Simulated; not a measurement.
Compare A (`C/C=C1\CS1`) with its isomer B (`CC1C=CS1`).

Gas-phase electronic energies from the program, PBE0-D4/def2-TZVP geometries. CCSD(T)/CBS is the MP2 limit (def2-TZVPP, def2-QZVPP) plus CCSD(T) − MP2 in def2-TZVPP, frozen cores. Functionals use def2-TZVPP. B3LYP here is the variant with VWN-RPA as its local correlation; programs differ in this.

Problem. Which is lower in electronic energy at CCSD(T)/CBS, and by how much? (Best estimate.)

Solution. Computed: B, by 19.9 kJ/mol.

Problem. Give E(B) − E(A) in kJ/mol with PBE-D4, r2SCAN-D4, B2PLYP, ωB97M-V, PBE0-D4, B3LYP, MP2/def2-TZVPP. (An estimate is asked.)

Solution. The calculation gave: PBE-D4 -6.7, r2SCAN-D4 -4.5, B2PLYP -10.0, ωB97M-V -16.4, PBE0-D4 -11.2, B3LYP -3.6, MP2/def2-TZVPP -16.9. None reverses the order clearly.

Largest T1 diagnostic: 0.012.

From PBE to PBE0 (25 % exact exchange), in def2-TZVPP and without D4, E(B) − E(A) moves by −5.0 kJ/mol. In def2-TZVPP, CCSD(T) changes the Hartree–Fock value by −4.8 kJ/mol (the triples alone add −0.4 kJ/mol) and MP2 changes it by −3.7 kJ/mol.

Wall times of runs on species here (11 atoms): PBE-D4/def2-TZVPP single point (2 runs), 3.5 to 4.5 s each; CCSD(T)/def2-TZVPP single point (2 runs), 2.4 to 3.4 min each. They ran on 4 threads of Arm Neoverse N1 or Arm Neoverse V1. The hosts were shared, so the times are rough. The program was a development build.
